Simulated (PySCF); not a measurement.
Structure problem from calculated spectra and properties.

Formula: C4H8F2.

* Triplet: lowest triplet excitation (Tamm–Dancoff): 9.26 eV [TDA wB97X-D/def2-SVPD]
* UV, first state: lowest singlet excitation: 9.41 eV (132 nm, f = 0.005) [TDDFT wB97X-D/def2-SVPD]
* 13C NMR: chemical shifts (computed TMS as zero) by class: 120.2 (1 C), 39.8 (1 C), 19.5 (1 C), 15.8 (1 C) ppm [GIAO PBE0/pcSseg-1]
* Couplings: largest of the computed one-bond spin–spin couplings (means over like bonds): 19F–13C -299.7 (×2), 13C–1H +183.3, 13C–1H +132.4 (×3), 13C–1H +132.2 (×2), 13C–1H +131.3 (×2), 13C–13C +47.2, 13C–13C +37.7, 13C–13C +36.6 Hz [B3LYP/pcJ-1, spin–dipole term left out for some pairs]
* Valence photoelectron: vertical ionisation energy: 11.74 eV [ΔSCF wB97X-D/def2-SVPD]
* Polarisability: 52.5 au [wB97X-D/def2-SVPD]
* UV, strongest line: among the 10 lowest singlet transitions: S9 at 10.57 eV (117 nm, f = 0.118) [TDDFT wB97X-D/def2-SVPD]
* Rotational structure: rotational constants A, B, C: 7.862, 1.745, 1.528 GHz [PBE0-D3(BJ)/def2-SVP]
* Dipole: 2.38 D [wB97X-D/def2-SVPD]

The electronic properties come from PySCF, for the isolated species, density fitting. Levels stand in brackets. Geometry: PBE0-D3(BJ)/def2-SVP, one conformer, isolated molecule. Each NMR value is the plain mean over a class of atoms that symmetry, rotation or inversion makes alike.

Task: Give a SMILES that accounts for the data.

Result: Numbering: `[CH3:1][CH2:2][CH2:3][CH:4]([F:5])[F:6]`. Its formula, C4H8F2, gives 0 degrees of unsaturation, so no ring and no π bond. 4 carbons fall into 4 classes; from least to most shielded: CHF2 carbon [C4] (120.2 ppm), chain CH2 carbon [C3] (39.8 ppm), chain CH2 carbon [C2] (19.5 ppm), methyl carbon [C1] (15.8 ppm). The couplings run between: -299.7 Hz, fluorine of a CF2 group [F5] and CHF2 carbon [C4] (with 1 like pair); +183.3 Hz, CHF2 carbon [C4] and its hydrogen; +132.4 Hz, methyl carbon [C1] and its hydrogen (with 2 like pairs); +132.2 Hz, chain CH2 carbon [C3] and its hydrogen (with 1 like pair); +131.3 Hz, chain CH2 carbon [C2] and its hydrogen (with 1 like pair); +47.2 Hz, chain CH2 carbon [C3] and CHF2 carbon [C4]; +37.7 Hz, methyl carbon [C1] and chain CH2 carbon [C2]; +36.6 Hz, chain CH2 carbon [C2] and chain CH2 carbon [C3]. The first electron is taken from the HOMO, whose largest Löwdin shares are 0.19 on the CHF2 carbon, 0.18 on a chain CH2 carbon, 0.18 on a fluorine of a CF2 group and 0.15 on a fluorine of a CF2 group. The optimised geometry has point group C1 and is an asymmetric top. Structure: CH3CH2CH2CHF2, `CCCC(F)F`. Computed isomers that give other values at the same levels: `C[C@@H](F)[C@@H](C)F` (rotational constant A: 4.714 GHz; this holds for the one conformer computed); `C[C@H](F)[C@@H](C)F` (rotational constant A: 4.588 GHz; this holds for the one conformer computed); `CCC(C)(F)F` (rotational constant A: 4.805 GHz; this holds for the one conformer computed). The assignments are read from this structure; whether some other isomer fits the data as well wasn't checked.

The values belong to the conformer `[CH3:1][CH2:2][CH2:3][CH:4]([F:5])[F:6]`: C1–C2–C3–C4 -177°, C2–C3–C4–F5 61°.

Wall times with 14 atoms in the input: PBE0/pcSseg-1 NMR shielding, 12 s; PBE0-D3(BJ)/def2-SVP geometry optimisation (4 runs), 21 to 40 s each; B3LYP/pcJ-1 indirect spin-spin coupling, 47 s; TDDFT wB97X-D/def2-SVPD, 3 min. They ran on one thread of Arm Neoverse V1 or Arm Neoverse V2 (where recorded). Each time covers all that its run computed. Some hosts were shared with other jobs.
